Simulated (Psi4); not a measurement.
# BLYP/aug-cc-pVDZ run of CH5BS (BH2(SMe)), part 2 of 2

Psi4 1.11. Earlier steps stand in the parts before.

## Step 3: The distorted shape at the same level

Contents of calc.dat:

```
memory 1.6 GB

molecule {
  B      0.387162     1.326990    -1.514410
  H      1.275192     1.372140    -0.756590
  H      0.343532     1.986500    -2.475570
  S     -0.941398     0.229480    -1.255850
  C     -0.431520    -0.855950     0.800170
  H      0.641880    -0.891960     0.946010
  H     -0.840650    -1.858890     0.749880
  H     -0.904820    -0.306430     1.608590
  symmetry c1
  no_reorient
  no_com
}

set {
  basis                aug-cc-pVDZ
  puream               true
  e_convergence        1e-09
  d_convergence        1e-08
  scf_type             pk
  dft_radial_points    99
  dft_spherical_points 590
}

E, wfn = gradient('blyp', return_wfn=True)
oeprop(wfn, 'DIPOLE', 'MAYER_INDICES', 'WIBERG_LOWDIN_INDICES', title='BLYP')
print_variables()
```

Launch:

```sh
$ psi4 calc.dat calc.out -n 1
```

calc.out:

```text
Psi4 1.11 release

  Memory set to   1.490 GiB by Python driver.

gradient() will perform analytic gradient computation.

   => Loading Basis Set <=

    Name: AUG-CC-PVDZ
    Role: ORBITAL
    Keyword: BASIS

         ---------------------------------------------------------
                                   SCF
                              RKS Reference
                        1 Threads,   1525 MiB Core
         ---------------------------------------------------------

  ==> Geometry <==

    Molecular point group: c1
    Full point group: C1

    Geometry (in Angstrom), charge = 0, multiplicity = 1:

       Center              X                  Y                   Z               Mass
    ------------   -----------------  -----------------  -----------------  -----------------
         B            0.387162000000     1.326990000000    -1.514410000000    11.009305360000
         H            1.275192000000     1.372140000000    -0.756590000000     1.007825032230
         H            0.343532000000     1.986500000000    -2.475570000000     1.007825032230
         S           -0.941398000000     0.229480000000    -1.255850000000    31.972071174400
         C           -0.431520000000    -0.855950000000     0.800170000000    12.000000000000
         H            0.641880000000    -0.891960000000     0.946010000000     1.007825032230
         H           -0.840650000000    -1.858890000000     0.749880000000     1.007825032230
         H           -0.904820000000    -0.306430000000     1.608590000000     1.007825032230

  Running in c1 symmetry.

  Rotational constants: A =      0.38003  B =      0.13225  C =      0.09996 [cm^-1]
  Rotational constants: A =  11392.96959  B =   3964.80780  C =   2996.80112 [MHz]
  Nuclear repulsion =   85.011921043243191

  Charge       = 0
  Multiplicity = 1
  Electrons    = 32
  Nalpha       = 16
  Nbeta        = 16

  ==> Algorithm <==

  SCF Algorithm Type is PK.
  DIIS enabled.
  MOM disabled.
  Fractional occupation disabled.
  Guess Type is SAD.
  Energy threshold   = 1.00e-09
  Density threshold  = 1.00e-08
  Integral threshold = 1.00e-12

  ==> Primary Basis <==

  Basis Set: AUG-CC-PVDZ
    Blend: AUG-CC-PVDZ
    Number of shells: 54
    Number of basis functions: 118
    Number of Cartesian functions: 124
    Spherical Harmonics?: true
    Max angular momentum: 2

  ==> DFT Potential <==

   => LibXC <=

    Version 7.1.2

   => Composite Functional: BLYP <=

    BLYP GGA Exchange-Correlation Functional

    Deriv               =              1
    GGA                 =           TRUE
    Meta                =          FALSE

    Exchange Hybrid     =          FALSE
    MP2 Hybrid          =          FALSE

   => Exchange Functionals <=

    1.0000     XC_GGA_X_B88

   => Correlation Functionals <=

    1.0000     XC_GGA_C_LYP

   => LibXC Density Thresholds  <==

    XC_GGA_C_LYP:  1.00E-14
    XC_GGA_X_B88:  1.00E-15

   => Molecular Quadrature <=

    Radial Scheme          =       TREUTLER
    Pruning Scheme         =           NONE
    Nuclear Scheme         =       TREUTLER

    Blocking Scheme        =         OCTREE
    BS radius alpha        =              1
    Pruning alpha          =              1
    Radial Points          =             99
    Spherical Points       =            590
    Total Points           =         449612
    Total Blocks           =           3228
    Max Points             =            256
    Max Functions          =            118
    Weights Tolerance      =       1.00E-15

  ==> Integral Setup <==

  Using in-core PK algorithm.
   Calculation information:
      Number of atoms:                   8
      Number of AO shells:              54
      Number of primitives:            138
      Number of atomic orbitals:       124
      Number of basis functions:       118

      Integral cutoff                 1.00e-12
      Number of threads:                 1

  Performing in-core PK
  Using 49301462 doubles for integral storage.
  We computed 1095365 shell quartets total.
  Whereas there are 1103355 unique shell quartets.

  ==> DiskJK: Disk-Based J/K Matrices <==

    J tasked:                  Yes
    K tasked:                   No
    wK tasked:                  No
    Memory [MiB]:             1029
    Schwarz Cutoff:          1E-12

  Cached 7.7% of DFT collocation blocks in 0.111 [GiB].

  Minimum eigenvalue in the overlap matrix is 1.2085731552E-04.
  Reciprocal condition number of the overlap matrix is 1.2390456763E-05.
    Using symmetric orthogonalization.

  ==> Pre-Iterations <==

  SCF Guess: Superposition of Atomic Densities via on-the-fly atomic UHF (no occupation information).

   -------------------------
    Irrep   Nso     Nmo
   -------------------------
     A        118     118
   -------------------------
    Total     118     118
   -------------------------

  ==> Iterations <==

                        Total Energy        Delta E     RMS |[F,P]|

   @RKS iter SAD:  -463.25556411266740   -4.63256e+02   0.00000e+00
   @RKS iter   1:  -463.47129025360880   -2.15726e-01   8.44939e-03 DIIS/ADIIS
   @RKS iter   2:  -462.45438882557653    1.01690e+00   1.19247e-02 DIIS/ADIIS
   @RKS iter   3:  -464.01828521714162   -1.56390e+00   2.38812e-03 DIIS/ADIIS
   @RKS iter   4:  -464.01973588114794   -1.45066e-03   2.25251e-03 DIIS/ADIIS
   @RKS iter   5:  -464.07567622392025   -5.59403e-02   6.58886e-04 DIIS/ADIIS
   @RKS iter   6:  -464.07957525416589   -3.89903e-03   2.13686e-04 DIIS/ADIIS
   @RKS iter   7:  -464.08002902338814   -4.53769e-04   5.15667e-05 DIIS
   @RKS iter   8:  -464.08005503364711   -2.60103e-05   8.46735e-06 DIIS
   @RKS iter   9:  -464.08005573262477   -6.98978e-07   1.48716e-06 DIIS
   @RKS iter  10:  -464.08005575374170   -2.11169e-08   5.00714e-07 DIIS
   @RKS iter  11:  -464.08005575620604   -2.46433e-09   1.45539e-07 DIIS
   @RKS iter  12:  -464.08005575642517   -2.19131e-10   1.03024e-08 DIIS
   @RKS iter  13:  -464.08005575642670   -1.53477e-12   2.70999e-09 DIIS
  Energy and wave function converged.

  ==> Post-Iterations <==

   Electrons on quadrature grid:
      Ntotal   =   32.0000015310 ; deviation = 1.531e-06

    Orbital Energies [Eh]
    ---------------------

    Doubly Occupied:

       1A    -88.153835     2A     -9.974827     3A     -7.693544
       4A     -6.545273     5A     -5.725219     6A     -5.718534
       7A     -5.717793     8A     -0.662471     9A     -0.621912
      10A     -0.427923    11A     -0.379780    12A     -0.378491
      13A     -0.337600    14A     -0.301112    15A     -0.255019
      16A     -0.248206

    Virtual:

      17A     -0.111942    18A     -0.066421    19A     -0.018096
      20A      0.008829    21A      0.012331    22A      0.016456
      23A      0.029921    24A      0.038368    25A      0.042304
      26A      0.058522    27A      0.063013    28A      0.075813
      29A      0.082104    30A      0.093907    31A      0.096451
      32A      0.102651    33A      0.108465    34A      0.122220
      35A      0.126961    36A      0.130254    37A      0.136699
      38A      0.154317    39A      0.167276    40A      0.176045
      41A      0.183628    42A      0.218618    43A      0.233344
      44A      0.242099    45A      0.253370    46A      0.271864
      47A      0.295807    48A      0.307882    49A      0.312314
      50A      0.330394    51A      0.336332    52A      0.346319
      53A      0.352643    54A      0.362140    55A      0.381602
      56A      0.387178    57A      0.390499    58A      0.392044
      59A      0.408175    60A      0.414796    61A      0.439986
      62A      0.449602    63A      0.455054    64A      0.465049
      65A      0.472920    66A      0.495119    67A      0.510769
      68A      0.542382    69A      0.551540    70A      0.575111
      71A      0.592376    72A      0.618033    73A      0.649586
      74A      0.675532    75A      0.731392    76A      0.760251
      77A      0.768888    78A      0.781688    79A      0.806607
      80A      0.853336    81A      0.873276    82A      0.879589
      83A      0.892529    84A      0.901593    85A      0.980392
      86A      0.988241    87A      1.009328    88A      1.045286
      89A      1.079201    90A      1.092900    91A      1.110565
      92A      1.116207    93A      1.161224    94A      1.185795
      95A      1.371848    96A      1.389821    97A      1.426517
      98A      1.463067    99A      1.523406   100A      1.565813
     101A      1.615065   102A      1.701485   103A      1.724864
     104A      1.754629   105A      1.771482   106A      1.857688
     107A      1.866209   108A      1.868871   109A      1.885225
     110A      2.015170   111A      2.104777   112A      2.153254
     113A      2.176620   114A      2.344249   115A      2.354472
     116A      2.431395   117A      2.506900   118A      2.526404

    Final Occupation by Irrep:
              A
    DOCC [    16 ]
    NA   [    16 ]
    NB   [    16 ]

  @RKS Final Energy:  -464.08005575642670

   => Energetics <=

    Nuclear Repulsion Energy =             85.0119210432431913
    One-Electron Energy =                -805.5532259074273043
    Two-Electron Energy =                 293.3332398870412590
    DFT Exchange-Correlation Energy =     -36.8719907792838839
    Empirical Dispersion Energy =           0.0000000000000000
    VV10 Nonlocal Energy =                  0.0000000000000000
    Total Energy =                       -464.0800557564267024

Computation Completed

Properties will be evaluated at   0.000000,   0.000000,   0.000000 [a0]

Properties computed using the SCF density matrix

 Multipole Moments:

 ------------------------------------------------------------------------------------
     Multipole            Electronic (a.u.)      Nuclear  (a.u.)        Total (a.u.)
 ------------------------------------------------------------------------------------

 L = 1.  Multiply by 2.5417464519 to convert [e a0] to [Debye]
 Dipole X            :         28.8111067          -28.7248651            0.0862415
 Dipole Y            :        -10.7136387           10.3411294           -0.3725093
 Dipole Z            :         43.6978626          -43.0712237            0.6266390
 Magnitude           :                                                    0.7340825

 ------------------------------------------------------------------------------------

	total time  =         23 seconds =       0.38 minutes

         ------------------------------------------------------------
                                   SCF GRAD
         ------------------------------------------------------------

  ==> Geometry <==

    Molecular point group: c1
    Full point group: C1

    Geometry (in Angstrom), charge = 0, multiplicity = 1:

       Center              X                  Y                   Z               Mass
    ------------   -----------------  -----------------  -----------------  -----------------
         B            0.387162000000     1.326990000000    -1.514410000000    11.009305360000
         H            1.275192000000     1.372140000000    -0.756590000000     1.007825032230
         H            0.343532000000     1.986500000000    -2.475570000000     1.007825032230
         S           -0.941398000000     0.229480000000    -1.255850000000    31.972071174400
         C           -0.431520000000    -0.855950000000     0.800170000000    12.000000000000
         H            0.641880000000    -0.891960000000     0.946010000000     1.007825032230
         H           -0.840650000000    -1.858890000000     0.749880000000     1.007825032230
         H           -0.904820000000    -0.306430000000     1.608590000000     1.007825032230

  Nuclear repulsion =   85.011921043243191

  ==> Basis Set <==

  Basis Set: AUG-CC-PVDZ
    Blend: AUG-CC-PVDZ
    Number of shells: 54
    Number of basis functions: 118
    Number of Cartesian functions: 124
    Spherical Harmonics?: true
    Max angular momentum: 2

  ==> DirectJKGrad: Integral-Direct SCF Gradients <==

    Gradient:                    1
    J tasked:                  Yes
    K tasked:                   No
    wK tasked:                  No
    Integrals threads:           1
    Schwarz Cutoff:          1E-12

  ==> DFT Potential <==

   => LibXC <=

    Version 7.1.2

   => Composite Functional: BLYP <=

    BLYP GGA Exchange-Correlation Functional

    Deriv               =              1
    GGA                 =           TRUE
    Meta                =          FALSE

    Exchange Hybrid     =          FALSE
    MP2 Hybrid          =          FALSE

   => Exchange Functionals <=

    1.0000     XC_GGA_X_B88

   => Correlation Functionals <=

    1.0000     XC_GGA_C_LYP

   => LibXC Density Thresholds  <==

    XC_GGA_C_LYP:  1.00E-14
    XC_GGA_X_B88:  1.00E-15

   => Molecular Quadrature <=

    Radial Scheme          =       TREUTLER
    Pruning Scheme         =           NONE
    Nuclear Scheme         =       TREUTLER

    Blocking Scheme        =         OCTREE
    BS radius alpha        =              1
    Pruning alpha          =              1
    Radial Points          =             99
    Spherical Points       =            590
    Total Points           =         449612
    Total Blocks           =           3228
    Max Points             =            256
    Max Functions          =            118
    Weights Tolerance      =       1.00E-15

  -Total Gradient:
     Atom            X                  Y                   Z
    ------   -----------------  -----------------  -----------------
       1       -0.001523272930     0.005339831098    -0.007703579317
       2       -0.014012944818    -0.002916564675    -0.009873819211
       3        0.001851703163    -0.010496306718     0.016251083735
       4        0.003057771139     0.032360906162    -0.044092897849
       5        0.007934175308    -0.014313453653     0.025249424600
       6       -0.012538745417    -0.005487053783     0.009166460894
       7        0.007298747224     0.008140592087     0.010695969561
       8        0.007941013579    -0.012625026053     0.000313449107

	total time  =         10 seconds =       0.17 minutes

Properties will be evaluated at   0.000000,   0.000000,   0.000000 [a0]

Properties computed using the BLYP density matrix

 Multipole Moments:

 ------------------------------------------------------------------------------------
     Multipole            Electronic (a.u.)      Nuclear  (a.u.)        Total (a.u.)
 ------------------------------------------------------------------------------------

 L = 1.  Multiply by 2.5417464519 to convert [e a0] to [Debye]
 Dipole X            :         28.8111067          -28.7248651            0.0862415
 Dipole Y            :        -10.7136387           10.3411294           -0.3725093
 Dipole Z            :         43.6978626          -43.0712237            0.6266390
 Magnitude           :                                                    0.7340825

 ------------------------------------------------------------------------------------

  Mayer Bond Indices:

  Irrep: 1 Size: 8 x 8

                 1                   2                   3                   4                   5

    1     0.00000000000000     0.12662129254539    -0.35429075693822     1.64007838408047    -0.09743505242221
    2     0.12662129254539     0.00000000000000     0.09418789877636     0.04179921984346     0.00256380501458
    3    -0.35429075693822     0.09418789877636     0.00000000000000     0.03450181377567     0.03030095763670
    4     1.64007838408047     0.04179921984346     0.03450181377567     0.00000000000000     0.90681496590451
    5    -0.09743505242221     0.00256380501458     0.03030095763670     0.90681496590451     0.00000000000000
    6     0.00335346431672     0.00281337638774    -0.00266041238790     0.00015270607318     0.89306876003119
    7    -0.01109384802799     0.00211000603801     0.00101769536147    -0.02356376859893     0.85108156939087
    8    -0.00851719793029     0.00039824264442     0.00117798108501    -0.01527698334573     0.90073725810042

                 6                   7                   8

    1     0.00335346431672    -0.01109384802799    -0.00851719793029
    2     0.00281337638774     0.00211000603801     0.00039824264442
    3    -0.00266041238790     0.00101769536147     0.00117798108501
    4     0.00015270607318    -0.02356376859893    -0.01527698334573
    5     0.89306876003119     0.85108156939087     0.90073725810042
    6     0.00000000000000    -0.07754003270293    -0.08852398823686
    7    -0.07754003270293     0.00000000000000    -0.06995115101921
    8    -0.08852398823686    -0.06995115101921     0.00000000000000

  Atomic Valences:

 #  #
 Irrep: 1
      1:    1.298716285623884
      2:    0.270493841249967
      3:   -0.195764822690909
      4:    2.584506337732624
      5:    3.487132263656062
      6:    0.730663873481150
      7:    0.672060470441288
      8:    0.720044161297759

  Wiberg Bond Indices using Orthogonal Lowdin Orbitals:

  Irrep: 1 Size: 8 x 8

                 1                   2                   3                   4                   5

    1     0.00000000000000     0.93002302996968     0.93904493875220     2.21717143921987     0.21242125423216
    2     0.93002302996968     0.00000000000000     0.19202944353648     0.26357934836406     0.03310190496034
    3     0.93904493875220     0.19202944353648     0.00000000000000     0.27662460149467     0.02820703454647
    4     2.21717143921987     0.26357934836406     0.27662460149467     0.00000000000000     0.95001085179462
    5     0.21242125423216     0.03310190496034     0.02820703454647     0.95001085179462     0.00000000000000
    6     0.02913091260621     0.00790870966612     0.00208512577900     0.10687306381631     1.01064359904244
    7     0.02238234078256     0.00308808151885     0.00294616671873     0.10920994502444     1.02368712615930
    8     0.02300313338668     0.00366555521894     0.00258314090685     0.10809224696729     1.01801201963221

                 6                   7                   8

    1     0.02913091260621     0.02238234078256     0.02300313338668
    2     0.00790870966612     0.00308808151885     0.00366555521894
    3     0.00208512577900     0.00294616671873     0.00258314090685
    4     0.10687306381631     0.10920994502444     0.10809224696729
    5     1.01064359904244     1.02368712615930     1.01801201963221
    6     0.00000000000000     0.19114284442453     0.19062896336601
    7     0.19114284442453     0.00000000000000     0.19329517238255
    8     0.19062896336601     0.19329517238255     0.00000000000000

  Atomic Valences:

 #  #
 Irrep: 1
      1:    4.373177048949356
      2:    1.433396073234454
      3:    1.443520451734401
      4:    4.031561496681249
      5:    4.276083790367538
      6:    1.538413218700618
      7:    1.545751677010956
      8:    1.539280231860520

  Variable Map:
  ----------------------------------------------------------------------------
  "CURRENT ENERGY"              =>    -464.080055756427
  "CURRENT REFERENCE ENERGY"    =>    -464.080055756427
  "DD SOLVATION ENERGY"         =>       0.000000000000
  "DFT FUNCTIONAL TOTAL ENERGY" =>    -464.080055756427
  "DFT TOTAL ENERGY"            =>    -464.080055756427
  "DFT VV10 ENERGY"             =>       0.000000000000
  "DFT XC ENERGY"               =>     -36.871990779284
  "GRID ELECTRONS ALPHA"        =>      16.000000765482
  "GRID ELECTRONS BETA"         =>      16.000000765482
  "GRID ELECTRONS TOTAL"        =>      32.000001530964
  "NUCLEAR REPULSION ENERGY"    =>      85.011921043243
  "ONE-ELECTRON ENERGY"         =>    -805.553225907427
  "PCM POLARIZATION ENERGY"     =>       0.000000000000
  "PE ENERGY"                   =>       0.000000000000
  "SCF ITERATION ENERGY"        =>    -464.080055756427
  "SCF ITERATIONS"              =>      13.000000000000
  "SCF TOTAL ENERGY"            =>    -464.080055756427
  "TWO-ELECTRON ENERGY"         =>     293.333239887041
  "XC GRID RADIAL POINTS"       =>      99.000000000000
  "XC GRID SPHERICAL POINTS"    =>     590.000000000000
  "XC GRID TOTAL POINTS"        =>  449612.000000000000

  Array Variable Map:
  ----------------------------------------------------------------------------
  "BLYP DIPOLE"                 =>       0.086241542537 ... 0.626638979056 1 by 3
  "CURRENT DIPOLE"              =>       0.086241542537 ... 0.626638979056 1 by 3
  "CURRENT GRADIENT"            =>      -0.001523272930 ... 0.000313449107 8 by 3
  "DFT TOTAL GRADIENT"          =>      -0.001523272930 ... 0.000313449107 8 by 3
  "SCF DIPOLE"                  =>       0.086241542537 ... 0.626638979056 1 by 3
  "SCF TOTAL ENERGIES"          =>    -463.255564112667 ... -464.080055756427 1 by 14
  "SCF TOTAL GRADIENT"          =>      -0.001523272930 ... 0.000313449107 8 by 3

    Psi4 run time: 0:00:32.76
```

Wall time 34 s (1 thread of Intel Xeon 6975P-C (Granite Rapids), shared host); peak memory 0.8 GiB.

## Step 4: What came out

What follows sums up all 2 parts.

Level: BLYP/aug-cc-pVDZ.

| quantity | value |
| --- | --- |
| first shape: total energy | -464.11716 Eh |
| first shape: dipole moment | 1.72 D |
| first shape: HOMO energy | -6.59 eV |
| first shape: LUMO energy | -1.87 eV |
| first shape: HOMO–LUMO gap | 4.73 eV |
| first shape: largest force on an atom | 0.920 eV/Å |
| distorted shape: total energy | -464.08006 Eh |
| distorted shape: dipole moment | 1.87 D |
| distorted shape: HOMO energy | -6.75 eV |
| distorted shape: LUMO energy | -3.05 eV |
| distorted shape: HOMO–LUMO gap | 3.71 eV |
| distorted shape: largest force on an atom | 2.817 eV/Å |
| energy change with the S4–C5 bond stretched from 1.831 to 2.380 Å | 1.010 eV |

**Reading.** With the S4–C5 bond stretched from 1.831 to 2.380 Å the energy rises by 1.01 eV (97 kJ/mol). The first shape isn't relaxed at this level, so the change isn't measured from a minimum. The largest force (first shape) is 0.92 eV/Å: the shape isn't a stationary point for this species at this level.
